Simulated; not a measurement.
**Nudged elastic band run: C2HNO2**

input.yaml

```yaml
crystal:
  periodic: [false, false, false]
  atoms:
    - { symbol: "N", position_ang: [1.552701, -1.777243, 0.446671] }
    - { symbol: C, position_ang: [0.733261, -0.965111, 0.544153] }
    - { symbol: O, position_ang: [-0.192759, -0.074666, 0.728695] }
    - { symbol: C, position_ang: [-0.575263, 0.717648, -0.349795] }
    - { symbol: O, position_ang: [-0.111816, 0.635191, -1.430124] }
    - { symbol: H, position_ang: [-1.364025, 1.400181, 0.0142] }
basis:
  gaussian: { orbitals: def2-SVP }
hamiltonian:
  xc: pbe0
  dispersion: d4
neb:
  order_check: false
  images: 7
  f_tol: 0.05
  max_iterations: 60
  final_atoms:
    - { symbol: "N", position_ang: [1.48979117, -1.84330338, 0.79834112] }
    - { symbol: C, position_ang: [0.65951258, -1.06025381, 1.0120515] }
    - { symbol: O, position_ang: [-0.26047568, -0.20639991, 1.28711202] }
    - { symbol: C, position_ang: [-0.64836818, 1.13993795, -1.30012341] }
    - { symbol: O, position_ang: [-0.72126585, 1.59649227, -2.32401186] }
    - { symbol: H, position_ang: [-0.47709504, 0.30952687, 0.48043063] }
  initial_path:
    images:
      - { positions_ang: [[1.552701, -1.777243, 0.446671], [0.733261, -0.965111, 0.544153], [-0.192759, -0.074666, 0.728695], [-0.575263, 0.717648, -0.349795], [-0.111816, 0.635191, -1.430124], [-1.364025, 1.400181, 0.0142]] }
      - { positions_ang: [[1.53194971, -1.76272787, 0.46570464], [0.70390454, -0.93417641, 0.54029718], [-0.22968001, -0.02940333, 0.69671675], [-0.55081184, 0.73153762, -0.39597561], [-0.08949406, 0.62311215, -1.48251188], [-1.32376934, 1.30765784, 0.12956892]] }
      - { positions_ang: [[1.51119842, -1.74821275, 0.48473828], [0.67454808, -0.90324182, 0.53644136], [-0.26660102, 0.01585934, 0.6647385], [-0.52636068, 0.74542725, -0.44215622], [-0.06717211, 0.6110333, -1.53489976], [-1.28351367, 1.21513468, 0.24493785]] }
      - { positions_ang: [[1.49044712, -1.73369762, 0.50377192], [0.64519161, -0.87230724, 0.53258553], [-0.30352204, 0.06112201, 0.63276025], [-0.50190952, 0.75931687, -0.48833683], [-0.04485017, 0.59895444, -1.58728764], [-1.24325801, 1.12261152, 0.36030677]] }
      - { positions_ang: [[1.46969583, -1.71918249, 0.52280556], [0.61583515, -0.84137265, 0.52872971], [-0.34044305, 0.10638469, 0.60078201], [-0.47745836, 0.77320649, -0.53451744], [-0.02252823, 0.58687559, -1.63967552], [-1.20300235, 1.03008837, 0.4756757]] }
      - { positions_ang: [[1.47471967, -1.75021271, 0.59168945], [0.62675451, -0.89609294, 0.64956016], [-0.32045121, 0.02818854, 0.77236451], [-0.52018581, 0.86488936, -0.72591894], [-0.19721263, 0.83927976, -1.81075961], [-1.02152552, 0.84994799, 0.47686443]] }
      - { positions_ang: [[1.4797435, -1.78124293, 0.66057334], [0.63767387, -0.95081323, 0.77039061], [-0.30045936, -0.05000761, 0.94394701], [-0.56291327, 0.95657222, -0.91732043], [-0.37189704, 1.09168393, -1.98184369], [-0.8400487, 0.66980762, 0.47805316]] }
      - { positions_ang: [[1.48476734, -1.81227316, 0.72945723], [0.64859322, -1.00553352, 0.89122106], [-0.28046752, -0.12820376, 1.11552952], [-0.60564072, 1.04825508, -1.10872192], [-0.54658145, 1.3440881, -2.15292778], [-0.65857187, 0.48966725, 0.47924189]] }
      - { positions_ang: [[1.48979117, -1.84330338, 0.79834112], [0.65951258, -1.06025381, 1.0120515], [-0.26047568, -0.20639991, 1.28711202], [-0.64836818, 1.13993795, -1.30012341], [-0.72126585, 1.59649227, -2.32401186], [-0.47709504, 0.30952687, 0.48043063]] }
```

Run as:

```bash
$ dft run input.yaml --threads 1 --pin off --max-ram 2048MiB --backend cpu --events-out ev --progress --plain --runs-dir out
```

Output, in part (warnings, iteration lines, the closing report on the highest movable image, with atoms numbered from 0):

```
NEB end point (image 0): max|allowed force component| = 3.680e-3 eV/Å (the criterion of neb.relax_end_points is 1.000e-2)
NEB end point (image 8): max|allowed force component| = 2.842e-3 eV/Å (the criterion of neb.relax_end_points is 1.000e-2)
NEB iter   1: max|band force component| = 6.756e0 eV/Å  barrier→ = 4.2342 eV  barrier← = 3.9095 eV  Δτ_max = 0.1988 Å  (246 SCF iters)
NEB iter   2: max|band force component| = 5.548e0 eV/Å  barrier→ = 2.7893 eV  barrier← = 2.4646 eV  Δτ_max = 0.1986 Å  (247 SCF iters)
NEB iter   3: max|band force component| = 4.625e0 eV/Å  barrier→ = 2.2606 eV  barrier← = 1.9359 eV  Δτ_max = 0.1983 Å  (238 SCF iters)
NEB iter   4: max|band force component| = 5.168e0 eV/Å  barrier→ = 2.3560 eV  barrier← = 2.0312 eV  Δτ_max = 0.0993 Å  (230 SCF iters)
NEB iter   5: max|band force component| = 2.031e0 eV/Å  barrier→ = 2.2710 eV  barrier← = 1.9462 eV  Δτ_max = 0.1316 Å  (236 SCF iters)
NEB iter   6: max|band force component| = 1.875e0 eV/Å  barrier→ = 2.3834 eV  barrier← = 2.0587 eV  Δτ_max = 0.0353 Å  (232 SCF iters)
NEB iter   7: max|band force component| = 1.125e0 eV/Å  barrier→ = 2.3300 eV  barrier← = 2.0052 eV  Δτ_max = 0.0759 Å  (237 SCF iters)
NEB iter   8: max|band force component| = 6.695e-1 eV/Å  barrier→ = 2.2721 eV  barrier← = 1.9474 eV  Δτ_max = 0.1218 Å  (228 SCF iters)
NEB iter   9: max|band force component| = 7.106e-1 eV/Å  barrier→ = 2.2425 eV  barrier← = 1.9177 eV  Δτ_max = 0.0619 Å  (230 SCF iters)
NEB iter  10: max|band force component| = 4.115e-1 eV/Å  barrier→ = 2.2185 eV  barrier← = 1.8937 eV  CI = image 4  Δτ_max = 0.1201 Å  (229 SCF iters)
NEB iter  11: max|band force component| = 1.231e0 eV/Å  barrier→ = 2.2191 eV  barrier← = 1.8943 eV  CI = image 4  Δτ_max = 0.0626 Å  (232 SCF iters)
NEB iter  12: max|band force component| = 6.020e-1 eV/Å  barrier→ = 2.2090 eV  barrier← = 1.8842 eV  CI = image 4  Δτ_max = 0.0633 Å  (226 SCF iters)
NEB iter  13: max|band force component| = 2.373e-1 eV/Å  barrier→ = 2.2005 eV  barrier← = 1.8758 eV  CI = image 4  Δτ_max = 0.1004 Å  (228 SCF iters)
NEB iter  14: max|band force component| = 2.750e-1 eV/Å  barrier→ = 2.1932 eV  barrier← = 1.8685 eV  CI = image 4  Δτ_max = 0.0415 Å  (230 SCF iters)
NEB iter  15: max|band force component| = 1.227e-1 eV/Å  barrier→ = 2.1925 eV  barrier← = 1.8678 eV  CI = image 4  Δτ_max = 0.0172 Å  (231 SCF iters)
NEB iter  16: max|band force component| = 6.199e-2 eV/Å  barrier→ = 2.1924 eV  barrier← = 1.8677 eV  CI = image 4  Δτ_max = 0.0145 Å  (234 SCF iters)
NEB iter  17: max|band force component| = 5.025e-2 eV/Å  barrier→ = 2.1924 eV  barrier← = 1.8676 eV  CI = image 4  Δτ_max = 0.0090 Å  (230 SCF iters)
NEB iter  18: max|band force component| = 2.754e-2 eV/Å  barrier→ = 2.1923 eV  barrier← = 1.8676 eV  CI = image 4  Δτ_max = 0.0000 Å  (382 SCF iters)
Total energy: -7656.25780521 eV, -281.3622847436 hartree
Atom 0 at     1.290515    -1.959361     0.670388 Å, force     0.003014    -0.011942     0.003515 eV/Å
Atom 1 at     0.754389    -0.925406     0.775240 Å, force    -0.001598     0.012838    -0.007429 eV/Å
Atom 2 at     0.173605     0.191276     0.867670 Å, force    -0.000063    -0.000455     0.003396 eV/Å
Atom 3 at    -0.759763     0.939017    -0.791561 Å, force     0.000785    -0.001925    -0.000401 eV/Å
Atom 4 at    -0.261771     1.039975    -1.798432 Å, force     0.002782     0.002292    -0.005370 eV/Å
Atom 5 at    -1.154875     0.650500     0.230494 Å, force    -0.004920    -0.000809     0.006288 eV/Å
Dipole moment:    -0.952042     0.985502    -0.514013 e Å
```

The forces met the threshold. A vibrational analysis at the climbing image gives one clearly imaginary mode, 1211i cm⁻¹: a first-order saddle point. The orbitals stay closed-shell, which can raise the energy where a bond breaks towards radicals; this wasn't checked here.

Final band (atoms are numbered from 1 in the order of the input):

| image | path coordinate (Å) | energy (eV) | O3–C4 (Å) | C4–H6 (Å) | O3–H6 (Å) |
| --- | --- | --- | --- | --- | --- |
| 0 | 0.00 | 0.00 | 1.39 | 1.10 | 2.01 |
| 1 | 0.42 | 0.09 | 1.40 | 1.10 | 2.00 |
| 2 | 0.84 | 0.30 | 1.42 | 1.10 | 1.98 |
| 3 | 1.26 | 1.33 | 1.69 | 1.08 | 1.79 |
| 4 | 1.68 | 2.19 | 2.05 | 1.13 | 1.54 |
| 5 | 2.19 | 1.06 | 2.30 | 1.48 | 1.08 |
| 6 | 2.70 | 0.46 | 2.70 | 1.84 | 0.99 |
| 7 | 3.21 | 0.34 | 2.88 | 1.96 | 0.98 |
| 8 | 3.72 | 0.32 | 2.94 | 1.97 | 0.98 |

The run took 2.5 min on 1 CPU thread of a shared host.
